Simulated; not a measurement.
Z-matrix (Å, degrees):
```
C
H 1 1.0842
C 1 1.3875 2 120.00
H 3 1.0842 1 120.00 2 0.00
C 3 1.3875 4 120.00 1 180.00
H 5 1.0842 3 120.00 4 0.00
C 1 1.3875 2 120.00 3 180.00
H 7 1.0842 1 120.00 2 0.00
C 7 1.3875 8 120.00 1 180.00
H 9 1.0842 7 120.00 8 0.00
C 9 1.3875 10 120.00 7 180.00
H 11 1.0842 9 120.00 10 0.00
```
Charge 0, spin multiplicity 1.

The numbers are results of frozen-core CCSD(T)/cc-pVTZ // PBE0-D4/def2-TZVP, not measurements. The restricted HF reference is unstable towards unrestricted orbitals.

- HF energy = -230.77988 Ha
- MP2 correlation energy = -0.94936 Ha

**Question.** Estimate the CCSD correlation energy, the (T) correction, the total energy and the T1 diagnostic.

**Answer.** 
| Quantity | Value |
|---|---|
| CCSD correlation energy | -0.97386 Ha |
| (T) correction | -0.05159 Ha |
| CCSD(T) total energy | -231.80534 Ha |
| T1 diagnostic | 0.010 |
